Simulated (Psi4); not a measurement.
# PBE/aug-cc-pVDZ (sweep point 1) run of C3HN (cyanoacetylene)

What is the energy change on altering one bond length of C3HN (cyanoacetylene) at PBE/aug-cc-pVDZ (sweep point 1)? The job is set up through a Python script.

The results are computed with Psi4 1.11.

## (1) The system as given

The species is C3HN (5 atoms), meant as a singlet with charge 0. As SMILES, `C#CC#N`. The shape is that of a PBE0-D4/def2-TZVP optimisation.

Bond lengths: C1–C2 1.201 Å, C2–C3 1.369 Å, C3–N4 1.154 Å, C1–H5 1.066 Å. Angles: C1–C2–C3 180.0°, C2–C3–N4 180.0°, C2–C1–H5 179.9°.

## (2) The energy at PBE/aug-cc-pVDZ (sweep point 1)

Input file job.py:

```python
import psi4

psi4.set_memory(1600000000)
psi4.set_num_threads(1)
psi4.set_output_file('output.dat', False)

m = psi4.geometry("""
C     -0.137800     1.253000     0.148800
C     -0.000300     0.068900     0.002100
C      0.157500    -1.280600    -0.165000
N      0.291100    -2.418400    -0.305600
H     -0.260600     2.303500     0.278300
symmetry c1
""")

psi4.set_options({
    'basis': 'aug-cc-pVDZ',
    'reference': 'rks',
    'puream': True,
    'scf_type': 'pk',
    'dft_radial_points': 99,
    'dft_spherical_points': 590,
})

energy_value, wavefunction = psi4.energy('PBE', return_wfn=True)
print(f'PBE energy: {energy_value:.10f} Eh')
```

Launch:

```
$ python job.py
```

output.dat:

```text
[...]
  Running in c1 symmetry.
[...]
  Nuclear repulsion =   77.250015080974137
[...]
  Multiplicity = 1
[...]
  Nalpha       = 13
  Nbeta        = 13
[...]
    Number of basis functions: 101
[...]
   @RKS iter   1:  -169.08643912726657   -4.25397e-01   6.97185e-03 DIIS/ADIIS
[...]
   @RKS iter   9:  -169.38501082875413   -1.25477e-07   8.40375e-07 DIIS
[...]
    Orbital Energies [Eh]
    ---------------------
    Doubly Occupied:
       1A    -14.029736     2A     -9.969973     3A     -9.963960
       4A     -9.958226     5A     -0.861065     6A     -0.748698
       7A     -0.628566     8A     -0.510527     9A     -0.371095
      10A     -0.371095    11A     -0.339333    12A     -0.288536
      13A     -0.288536
[...]
  @RKS Final Energy:  -169.38501082875413
   => Energetics <=
    Nuclear Repulsion Energy =             77.2500150809741370
    One-Electron Energy =                -379.9963004430435944
    Two-Electron Energy =                 156.5642533843194144
    DFT Exchange-Correlation Energy =     -23.2029788510040973
    Empirical Dispersion Energy =           0.0000000000000000
    VV10 Nonlocal Energy =                  0.0000000000000000
    Total Energy =                       -169.3850108287541332
[...]
 Multipole Moments:
 ------------------------------------------------------------------------------------
     Multipole            Electronic (a.u.)      Nuclear  (a.u.)        Total (a.u.)
 ------------------------------------------------------------------------------------
 L = 1.  Multiply by 2.5417464519 to convert [e a0] to [Debye]
 Dipole X            :          0.1477540           -0.3192847           -0.1715307
 Dipole Y            :         -1.2696896            2.7353105            1.4656209
 Dipole Z            :         -0.1570372            0.3381480            0.1811108
 Magnitude           :                                                    1.4866972
[...]
```

The script printed:

```text
PBE energy: -169.3850108288 Eh
```

Wall time 9.9 s (1 thread of AMD EPYC 9R45 (Zen 5), shared host); peak memory 0.7 GiB.

## (3) The distorted shape at the same level

Input file calc.py:

```python
import psi4

psi4.set_memory(1600000000)
psi4.set_num_threads(1)
psi4.core.set_output_file('psi4.out', False)

mol = psi4.geometry("""
0 1
C     -0.164525     1.480605     0.176926
C     -0.027025     0.296505     0.030226
C      0.130775    -1.052995    -0.136874
N      0.291100    -2.418400    -0.305600
H     -0.287325     2.531105     0.306426
units angstrom
symmetry c1
""")

psi4.set_options({
    'puream': True,
    'scf_type': 'pk',
    'dft_radial_points': 99,
    'dft_spherical_points': 590,
})

energy_value = psi4.energy('pbe/aug-cc-pVDZ')
print(f'total energy {energy_value:.8f} hartree = {energy_value * 27.211386:.5f} eV')
for k, v in sorted(psi4.core.scalar_variables().items()):
    print(f'{k:45s} {v:18.10f}')
```

Launch:

```
$ python calc.py
```

psi4.out:

```text
[...]
  Running in c1 symmetry.
[...]
  Nuclear repulsion =   72.917724263598174
[...]
  Multiplicity = 1
[...]
  Nalpha       = 13
  Nbeta        = 13
[...]
    Number of basis functions: 101
[...]
   @RKS iter   1:  -169.05181439041490   -6.16540e-01   6.55449e-03 ADIIS/DIIS
[...]
   @RKS iter  11:  -169.33278877661772   -2.84932e-08   2.97884e-07 DIIS
[...]
    Orbital Energies [Eh]
    ---------------------
    Doubly Occupied:
       1A    -14.075469     2A    -10.010184     3A     -9.969836
       4A     -9.965491     5A     -0.792217     6A     -0.746421
       7A     -0.635748     8A     -0.517104     9A     -0.357660
      10A     -0.354242    11A     -0.354242    12A     -0.271829
      13A     -0.271829
[...]
  @RKS Final Energy:  -169.33278877661772
   => Energetics <=
    Nuclear Repulsion Energy =             72.9177242635981742
    One-Electron Energy =                -371.3702073607655620
    Two-Electron Energy =                 152.1321233945183451
    DFT Exchange-Correlation Energy =     -23.0124290739686792
    Empirical Dispersion Energy =           0.0000000000000000
    VV10 Nonlocal Energy =                  0.0000000000000000
    Total Energy =                       -169.3327887766177184
[...]
 Multipole Moments:
 ------------------------------------------------------------------------------------
     Multipole            Electronic (a.u.)      Nuclear  (a.u.)        Total (a.u.)
 ------------------------------------------------------------------------------------
 L = 1.  Multiply by 2.5417464519 to convert [e a0] to [Debye]
 Dipole X            :          0.1444112           -0.3262186           -0.1818074
 Dipole Y            :         -1.2403050            2.7943633            1.5540583
 Dipole Z            :         -0.1533612            0.3454453            0.1920841
 Magnitude           :                                                    1.5764033
[...]
```

Standard output:

```text
total energy -169.33278878 hartree = -4607.77988 eV
CURRENT ENERGY                                   -169.3327887766
CURRENT REFERENCE ENERGY                         -169.3327887766
DD SOLVATION ENERGY                                 0.0000000000
DFT FUNCTIONAL TOTAL ENERGY                      -169.3327887766
DFT TOTAL ENERGY                                 -169.3327887766
DFT VV10 ENERGY                                     0.0000000000
DFT XC ENERGY                                     -23.0124290740
GRID ELECTRONS ALPHA                               13.0000000937
GRID ELECTRONS BETA                                13.0000000937
GRID ELECTRONS TOTAL                               26.0000001874
NUCLEAR REPULSION ENERGY                           72.9177242636
ONE-ELECTRON ENERGY                              -371.3702073608
PCM POLARIZATION ENERGY                             0.0000000000
PE ENERGY                                           0.0000000000
SCF ITERATION ENERGY                             -169.3327887766
SCF ITERATIONS                                     11.0000000000
SCF TOTAL ENERGY                                 -169.3327887766
TWO-ELECTRON ENERGY                               152.1321233945
XC GRID RADIAL POINTS                              99.0000000000
XC GRID SPHERICAL POINTS                          590.0000000000
XC GRID TOTAL POINTS                           283756.0000000000
```

Run time: 11 s. Hardware: 1 thread of AMD EPYC 9R45 (Zen 5), shared host; peak memory 0.69 GiB.

## (4) Results

At PBE/aug-cc-pVDZ (sweep point 1):

| quantity | value |
| --- | --- |
| first shape: total energy | -169.38501 Eh |
| first shape: dipole moment | 3.78 D |
| first shape: HOMO energy | -7.85 eV |
| first shape: LUMO energy | -2.60 eV |
| first shape: HOMO–LUMO gap | 5.25 eV |
| distorted shape: total energy | -169.33279 Eh |
| distorted shape: dipole moment | 4.01 D |
| distorted shape: HOMO energy | -7.40 eV |
| distorted shape: LUMO energy | -3.53 eV |
| distorted shape: HOMO–LUMO gap | 3.87 eV |
| energy change with the C3–N4 bond stretched from 1.154 to 1.385 Å | 1.421 eV |

With the C3–N4 bond stretched from 1.154 to 1.385 Å the energy rises by 1.42 eV (33 kcal/mol). The first shape isn't relaxed at this level, so the change isn't measured from a minimum.
